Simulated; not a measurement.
The input, for the program:

```yaml
crystal:
  periodic: [false, false, false]
  atoms:
    - {symbol: B, position_ang: [-0.000019, -0.303817, 0.981005]}
    - {symbol: N, position_ang: [0.000023, -0.228496, -0.380547]}
    - {symbol: Ge, position_ang: [-0.000002, -0.146228, -2.270355]}
    - {symbol: H, position_ang: [-0.000002, 0.678541, 1.669897]}
basis:
  gaussian: {orbitals: cc-pVDZ}
magnetization: {spin_polarized: false, initial_magnetization: 3}
correlation: {active_space: {window: {electrons: 5, orbitals: 5}, places: [1, 2]}}
scf: {lower_state_search: off}
```

```sh
$ dft run in.yaml --threads 1 --pin off --events-out ev --progress --plain --max-ram 2393MiB
```

Q: What does the program do with this input?

A: Refused. The input was made wrong on purpose (two definitions of the active space), so the run isn't a sound calculation of what was asked.
```
Error: invalid value for `correlation.active_space`: name one of window, places and ras
```

Timing: the run behind this (4 atoms in its input) lasted 0.03 s of wall time on one thread of Arm Neoverse V1. The host was shared, and the program was a development build.
